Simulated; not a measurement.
Input file:

```yaml
crystal:
  periodic: [false, false, false]
  atoms:
    - {symbol: Ge, position_ang: [0.000000, 0.000000, 0.000000]}
    - {symbol: F, position_ang: [0.000000, 0.000000, 1.862700]}
basis:
  gaussian: {orbitals: aug-cc-pVDZ}
total_charge: -1
magnetization: {spin_polarized: true, initial_magnetization: 0}
correlation: {method: bccd, electrons: outside_noble_gas}
output: {forces: true}
```

```sh
$ dft run in.yaml --threads 1 --pin off --events-out ev --progress --plain --max-ram 2393MiB
```

Log:

```
619 factors; integrals over basis functions are off by at most 7.0e-4 eV
mean field evaluation 1: about -59175.7697 eV, gradient 2.2e1 eV
mean field evaluation 2: about -59175.7818 eV, gradient 2.2e1 eV
mean field evaluation 4: about -59178.5283 eV, gradient 2.0e0 eV
mean field evaluation 8: about -59178.5787 eV, gradient 2.2e-1 eV
mean field evaluation 16: about -59179.4038 eV, gradient 1.4e0 eV
mean field evaluation 32: about -59178.5803 eV, gradient 5.2e-2 eV
mean field evaluation 64: about -59178.5803 eV, gradient 8.4e-7 eV
mean field evaluation 96: about -59177.9152 eV, gradient 1.2e-6 eV
mean field evaluation 128: about -59177.9148 eV, gradient 7.3e-2 eV
mean field evaluation 160: about -59176.2173 eV, gradient 5.5e0 eV
...
cycle   6  -7.93545403 eV  change   -2.2e-3 eV  update   1.0e-3
cycle   7  -7.93525644 eV  change    2.0e-4 eV  update   3.6e-4
cycle   8  -7.93527745 eV  change   -2.1e-5 eV  update   1.5e-4
cycle   9  -7.93529091 eV  change   -1.3e-5 eV  update   6.0e-5
cycle  10  -7.93529810 eV  change   -7.2e-6 eV  update   2.5e-5
cycle  11  -7.93528492 eV  change    1.3e-5 eV  update   1.2e-5
cycle  12  -7.93528338 eV  change    1.5e-6 eV  update   6.5e-6
cycle  13  -7.93528280 eV  change    5.8e-7 eV  update   3.4e-6
cycle  14  -7.93528152 eV  change    1.3e-6 eV  update   1.5e-6
cycle  15  -7.93528194 eV  change   -4.1e-7 eV  update   6.5e-7
WARN: the results are in doubt because among natural orbitals full CI differs from the method by +0.288 eV
the calculation of the forces begins
Total energy: -59187.55039394 eV, -2175.1023582146 hartree
Atom 0 at     0.000000     0.000000     0.000000 Å, force     0.000000     0.000000    -0.174139 eV/Å
Atom 1 at     0.000000     0.000000     1.862700 Å, force    -0.000000    -0.000000     0.174139 eV/Å
Dipole moment:    -0.000000    -0.000000    -0.070016 e Å
In doubt: among natural orbitals full CI differs from the method by +0.288 eV
```

Forces (eV/Å):
```
Ge   0.000  0.000 -0.174
F    0.000  0.000  0.174
```

Ran on 1 thread of Intel Xeon Platinum 8488C, shared host: 24 s wall, 0.27 GiB peak host memory.
